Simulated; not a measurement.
## Molecular dynamics of BH3O

input.yaml

```yaml
crystal:
  periodic: [false, false, false]
  atoms:
    - { symbol: B, position_ang: [-0.017595, -0.024079, 0.01014] }
    - { symbol: O, position_ang: [-0.001972, -0.108706, 1.350223] }
    - { symbol: H, position_ang: [-0.878645, -0.175452, 1.746856] }
    - { symbol: H, position_ang: [1.051441, 0.061205, -0.538637] }
    - { symbol: H, position_ang: [-1.062729, -0.034369, -0.601483] }
basis:
  gaussian: { orbitals: def2-SVP }
hamiltonian:
  xc: cam_b3lyp
md:
  timestep: 2.0
  n_steps: 40
  ensemble: nve
  temperature: 100.0
  initial_velocities: maxwell_boltzmann
  seed: 235198
```

Launched with:

```bash
$ dft run input.yaml --threads 1 --pin off --max-ram 2048MiB --backend cpu --events-out ev --progress --plain --runs-dir out
```

It starts from a relaxed structure.

Output, in part (step lines, the closing report, with atoms numbered from 0):

```
md step     0: t =     0.00 fs  T =   100.0 K  F+E_penalty+E_count = -2769.68590680 eV  E_kin = 0.038778 eV  conserved = -2769.64712880 eV  (21 SCF iters)
md step     1: t =     2.00 fs  T =    60.6 K  F+E_penalty+E_count = -2769.66684912 eV  E_kin = 0.023483 eV  conserved = -2769.64336579 eV  (22 SCF iters)
md step     2: t =     4.00 fs  T =    38.3 K  F+E_penalty+E_count = -2769.65838646 eV  E_kin = 0.014851 eV  conserved = -2769.64353521 eV  (22 SCF iters)
md step     3: t =     6.00 fs  T =    40.9 K  F+E_penalty+E_count = -2769.66150869 eV  E_kin = 0.015879 eV  conserved = -2769.64562992 eV  (22 SCF iters)
md step     4: t =     8.00 fs  T =    18.5 K  F+E_penalty+E_count = -2769.64980926 eV  E_kin = 0.007161 eV  conserved = -2769.64264827 eV  (22 SCF iters)
md step     5: t =    10.00 fs  T =    40.3 K  F+E_penalty+E_count = -2769.65918944 eV  E_kin = 0.015611 eV  conserved = -2769.64357883 eV  (24 SCF iters)
md step     6: t =    12.00 fs  T =    76.4 K  F+E_penalty+E_count = -2769.67640603 eV  E_kin = 0.029620 eV  conserved = -2769.64678606 eV  (22 SCF iters)
md step     7: t =    14.00 fs  T =    49.7 K  F+E_penalty+E_count = -2769.66256100 eV  E_kin = 0.019290 eV  conserved = -2769.64327120 eV  (22 SCF iters)
md step     8: t =    16.00 fs  T =    44.8 K  F+E_penalty+E_count = -2769.66088234 eV  E_kin = 0.017361 eV  conserved = -2769.64352127 eV  (24 SCF iters)
md step     9: t =    18.00 fs  T =    61.5 K  F+E_penalty+E_count = -2769.66985207 eV  E_kin = 0.023844 eV  conserved = -2769.64600810 eV  (22 SCF iters)
md step    10: t =    20.00 fs  T =    39.7 K  F+E_penalty+E_count = -2769.65832549 eV  E_kin = 0.015382 eV  conserved = -2769.64294347 eV  (22 SCF iters)
md step    11: t =    22.00 fs  T =    50.5 K  F+E_penalty+E_count = -2769.66311589 eV  E_kin = 0.019585 eV  conserved = -2769.64353096 eV  (23 SCF iters)
md step    12: t =    24.00 fs  T =    76.5 K  F+E_penalty+E_count = -2769.67625646 eV  E_kin = 0.029650 eV  conserved = -2769.64660694 eV  (22 SCF iters)
md step    13: t =    26.00 fs  T =    43.7 K  F+E_penalty+E_count = -2769.66042106 eV  E_kin = 0.016961 eV  conserved = -2769.64346006 eV  (22 SCF iters)
md step    14: t =    28.00 fs  T =    31.4 K  F+E_penalty+E_count = -2769.65546629 eV  E_kin = 0.012182 eV  conserved = -2769.64328474 eV  (24 SCF iters)
md step    15: t =    30.00 fs  T =    48.0 K  F+E_penalty+E_count = -2769.66451730 eV  E_kin = 0.018627 eV  conserved = -2769.64589078 eV  (22 SCF iters)
md step    16: t =    32.00 fs  T =    32.6 K  F+E_penalty+E_count = -2769.65568348 eV  E_kin = 0.012652 eV  conserved = -2769.64303159 eV  (22 SCF iters)
md step    17: t =    34.00 fs  T =    48.3 K  F+E_penalty+E_count = -2769.66240640 eV  E_kin = 0.018729 eV  conserved = -2769.64367770 eV  (22 SCF iters)
md step    18: t =    36.00 fs  T =    77.1 K  F+E_penalty+E_count = -2769.67630650 eV  E_kin = 0.029916 eV  conserved = -2769.64639042 eV  (23 SCF iters)
md step    19: t =    38.00 fs  T =    52.6 K  F+E_penalty+E_count = -2769.66390354 eV  E_kin = 0.020399 eV  conserved = -2769.64350442 eV  (23 SCF iters)
md step    20: t =    40.00 fs  T =    46.4 K  F+E_penalty+E_count = -2769.66142741 eV  E_kin = 0.017974 eV  conserved = -2769.64345321 eV  (22 SCF iters)
md step    21: t =    42.00 fs  T =    62.4 K  F+E_penalty+E_count = -2769.67007928 eV  E_kin = 0.024215 eV  conserved = -2769.64586477 eV  (22 SCF iters)
md step    22: t =    44.00 fs  T =    43.2 K  F+E_penalty+E_count = -2769.66008104 eV  E_kin = 0.016754 eV  conserved = -2769.64332715 eV  (23 SCF iters)
md step    23: t =    46.00 fs  T =    43.5 K  F+E_penalty+E_count = -2769.66070521 eV  E_kin = 0.016888 eV  conserved = -2769.64381758 eV  (23 SCF iters)
md step    24: t =    48.00 fs  T =    54.3 K  F+E_penalty+E_count = -2769.66672826 eV  E_kin = 0.021045 eV  conserved = -2769.64568311 eV  (22 SCF iters)
md step    25: t =    50.00 fs  T =    30.9 K  F+E_penalty+E_count = -2769.65538044 eV  E_kin = 0.011999 eV  conserved = -2769.64338128 eV  (22 SCF iters)
md step    26: t =    52.00 fs  T =    34.1 K  F+E_penalty+E_count = -2769.65655121 eV  E_kin = 0.013227 eV  conserved = -2769.64332465 eV  (24 SCF iters)
md step    27: t =    54.00 fs  T =    64.0 K  F+E_penalty+E_count = -2769.67046811 eV  E_kin = 0.024802 eV  conserved = -2769.64566576 eV  (22 SCF iters)
md step    28: t =    56.00 fs  T =    63.3 K  F+E_penalty+E_count = -2769.66831268 eV  E_kin = 0.024555 eV  conserved = -2769.64375786 eV  (22 SCF iters)
md step    29: t =    58.00 fs  T =    67.5 K  F+E_penalty+E_count = -2769.67058867 eV  E_kin = 0.026186 eV  conserved = -2769.64440249 eV  (23 SCF iters)
md step    30: t =    60.00 fs  T =    63.4 K  F+E_penalty+E_count = -2769.67015620 eV  E_kin = 0.024604 eV  conserved = -2769.64555235 eV  (22 SCF iters)
md step    31: t =    62.00 fs  T =    28.0 K  F+E_penalty+E_count = -2769.65399707 eV  E_kin = 0.010869 eV  conserved = -2769.64312809 eV  (23 SCF iters)
md step    32: t =    64.00 fs  T =    26.2 K  F+E_penalty+E_count = -2769.65369878 eV  E_kin = 0.010146 eV  conserved = -2769.64355306 eV  (22 SCF iters)
md step    33: t =    66.00 fs  T =    48.4 K  F+E_penalty+E_count = -2769.66406239 eV  E_kin = 0.018772 eV  conserved = -2769.64529068 eV  (22 SCF iters)
md step    34: t =    68.00 fs  T =    53.0 K  F+E_penalty+E_count = -2769.66401378 eV  E_kin = 0.020558 eV  conserved = -2769.64345546 eV  (22 SCF iters)
md step    35: t =    70.00 fs  T =    71.0 K  F+E_penalty+E_count = -2769.67251602 eV  E_kin = 0.027516 eV  conserved = -2769.64499984 eV  (22 SCF iters)
md step    36: t =    72.00 fs  T =    67.1 K  F+E_penalty+E_count = -2769.67144668 eV  E_kin = 0.026036 eV  conserved = -2769.64541073 eV  (23 SCF iters)
md step    37: t =    74.00 fs  T =    33.8 K  F+E_penalty+E_count = -2769.65612027 eV  E_kin = 0.013112 eV  conserved = -2769.64300869 eV  (23 SCF iters)
md step    38: t =    76.00 fs  T =    35.9 K  F+E_penalty+E_count = -2769.65792976 eV  E_kin = 0.013935 eV  conserved = -2769.64399464 eV  (22 SCF iters)
md step    39: t =    78.00 fs  T =    49.3 K  F+E_penalty+E_count = -2769.66447012 eV  E_kin = 0.019127 eV  conserved = -2769.64534279 eV  (22 SCF iters)
md step    40: t =    80.00 fs  T =    44.9 K  F+E_penalty+E_count = -2769.66053805 eV  E_kin = 0.017423 eV  conserved = -2769.64311493 eV  (22 SCF iters)
Total energy: -2769.66062606 eV, -101.7831506644 hartree
Atom 0 at    -0.024416    -0.023954     0.011809 Å, force     1.100810     0.066373    -0.103845 eV/Å
Atom 1 at    -0.002576    -0.107639     1.348860 Å, force     0.009407    -0.084451     0.139641 eV/Å
Atom 2 at    -0.856430    -0.201661     1.788500 Å, force    -0.028408     0.065777    -0.140833 eV/Å
Atom 3 at     1.067922     0.050955    -0.547344 Å, force    -0.407766    -0.010719     0.291088 eV/Å
Atom 4 at    -1.018683    -0.016196    -0.630685 Å, force    -0.674043    -0.036980    -0.186051 eV/Å
Dipole moment:    -0.345068    -0.037321     0.181966 e Å
```

All steps were run. The conserved energy stayed within 0.9 meV per atom of its start (net change 0.8 meV per atom), so the integration is sound. Over the second half the temperature averaged 0.49 of the 100 K drawn at the start: a run that starts near a minimum puts about half its kinetic energy into the potential. A step of 2 fs is long for free X–H stretches (periods near 10 fs) and can bias their spread and the temperature. A run of 0.08 ps of so small a system gives no equilibrium averages.

The same pairs are bonded in the first frame and the last. Pairs count as bonded within 1.25 times the sum of covalent radii (0.12 Å more for H–H).

Last frame:

```xyz
5
Properties=species:S:1:pos:R:3
B -0.024 -0.024 0.012
O -0.003 -0.108 1.349
H -0.856 -0.202 1.788
H 1.068 0.051 -0.547
H -1.019 -0.016 -0.631
```

Run time: 26 s on 1 thread of Arm Neoverse V2, on a shared host, peak memory 0.081 GiB.
